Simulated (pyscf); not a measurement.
PySCF, gas phase, ωB97X-D3(BJ)/def2-SVP geometries.

Question: For the elementary gas-phase step H₃C–Al(CH₃)–TeH (SMILES [CH3][Al]([CH3])[TeH]) + CH₄ (SMILES C) -> TeH₂ (SMILES [TeH2]) + H₃C–Al(CH₃)–CH₃ (SMILES [CH3][Al]([CH3])[CH3]) (singlet surface; Al–Te, C–H broken, H–Te, Al–C formed), what barrier and reaction energy does ωB97M-D3(BJ)/def2-TZVP give, measured from the separated reactants?

Answer: ΔE‡ = 37.9 kcal/mol, ΔE = +31.0 kcal/mol. Zero-point energy shifts the barrier by -2.0 kcal/mol. It is a four-centre exchange, with an imaginary mode of 918i cm⁻¹. On the product side the descent ends in an adduct with a Al–Te contact, 14.4 kcal/mol under the separated species and 15.3 kcal/mol under the saddle at ωB97X-D3(BJ)/def2-TZVP. What is counted as broken (Al–Te) persists as a longer contact in the product adduct; parting that adduct is a step of its own. This is the saddle that the search found; another between the same sides may lie lower. Elements past Kr carry the def2 core potentials, without spin-orbit coupling.
